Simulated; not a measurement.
Program: an electronic-structure code.

The input (input.yaml):

```yaml
crystal:
  periodic: [false, false, false]
  atoms:
    - { symbol: Al, position_ang: [0.0, 0.0, 0.0] }
    - { symbol: H, position_ang: [1.0441, 0.0, 1.4169] }
    - { symbol: "N", position_ang: [2.084, 0.0, 0.3891] }
    - { symbol: H, position_ang: [2.5506, -0.9179, 0.1373] }
    - { symbol: H, position_ang: [2.5353, 0.9179, 0.1109] }
    - { symbol: F, position_ang: [-1.4635, 0.0, -0.845] }
basis:
  gaussian: { orbitals: def2-SVP }
hamiltonian:
  xc: cam_b3lyp
neb:
  order_check: false
  images: 0
  f_tol: 0.05
  max_iterations: 8
  final_atoms:
    - { symbol: Al, position_ang: [0.0, 0.0, 0.0] }
    - { symbol: H, position_ang: [1.0441, 0.0, 1.4169] }
    - { symbol: "N", position_ang: [2.084, 0.0, 0.3891] }
    - { symbol: H, position_ang: [2.5506, -0.9179, 0.1373] }
    - { symbol: H, position_ang: [2.5353, 0.9179, 0.1109] }
    - { symbol: F, position_ang: [-1.4635, 0.0, -0.845] }
  initial_path:
    images:
      - { positions_ang: [[0.0, 0.0, 0.0], [1.0441, 0.0, 1.4169], [2.084, 0.0, 0.3891], [2.5506, -0.9179, 0.1373], [2.5353, 0.9179, 0.1109], [-1.4635, 0.0, -0.845]] }
      - { positions_ang: [[0.0, 0.0, 0.0], [1.0441, 0.0, 1.4169], [2.084, 0.0, 0.3891], [2.5506, -0.9179, 0.1373], [2.5353, 0.9179, 0.1109], [-1.4635, 0.0, -0.845]] }
      - { positions_ang: [[0.0, 0.0, 0.0], [1.0441, 0.0, 1.4169], [2.084, 0.0, 0.3891], [2.5506, -0.9179, 0.1373], [2.5353, 0.9179, 0.1109], [-1.4635, 0.0, -0.845]] }
      - { positions_ang: [[0.0, 0.0, 0.0], [1.0441, 0.0, 1.4169], [2.084, 0.0, 0.3891], [2.5506, -0.9179, 0.1373], [2.5353, 0.9179, 0.1109], [-1.4635, 0.0, -0.845]] }
      - { positions_ang: [[0.0, 0.0, 0.0], [1.0441, 0.0, 1.4169], [2.084, 0.0, 0.3891], [2.5506, -0.9179, 0.1373], [2.5353, 0.9179, 0.1109], [-1.4635, 0.0, -0.845]] }
      - { positions_ang: [[0.0, 0.0, 0.0], [1.0441, 0.0, 1.4169], [2.084, 0.0, 0.3891], [2.5506, -0.9179, 0.1373], [2.5353, 0.9179, 0.1109], [-1.4635, 0.0, -0.845]] }
      - { positions_ang: [[0.0, 0.0, 0.0], [1.0441, 0.0, 1.4169], [2.084, 0.0, 0.3891], [2.5506, -0.9179, 0.1373], [2.5353, 0.9179, 0.1109], [-1.4635, 0.0, -0.845]] }
      - { positions_ang: [[0.0, 0.0, 0.0], [1.0441, 0.0, 1.4169], [2.084, 0.0, 0.3891], [2.5506, -0.9179, 0.1373], [2.5353, 0.9179, 0.1109], [-1.4635, 0.0, -0.845]] }
      - { positions_ang: [[0.0, 0.0, 0.0], [1.0441, 0.0, 1.4169], [2.084, 0.0, 0.3891], [2.5506, -0.9179, 0.1373], [2.5353, 0.9179, 0.1109], [-1.4635, 0.0, -0.845]] }
```

Run as:

```bash
$ dft run input.yaml --threads 1 --pin off --max-ram 2048MiB --backend cpu --events-out ev --progress --plain --runs-dir out
```

Problem. What does the program answer?

Solution. The input was rejected before any iteration.

```
Error: 3 input errors — fix all and re-run
  1. invalid value for `neb.images`: must be ≥ 1; got 0
  2. invalid value for `neb.initial_path`: its number of entries is 9 where neb.images is 0 — a listed band holds both endpoints and every movable image in path order, neb.images + 2 = 2 entries, and is never re-spaced: set neb.images to 7, or list 2 entries
  3. invalid value for `neb.final_atoms`: is identical to crystal.atoms — the two endpoints must differ for a path to exist
```

Run time: the CAM-B3LYP/def2-SVP path search behind this (6 atoms in its input) lasted 0.03 s of wall time on one thread of Arm Neoverse V1. The host was shared with other jobs. The program was a development build.
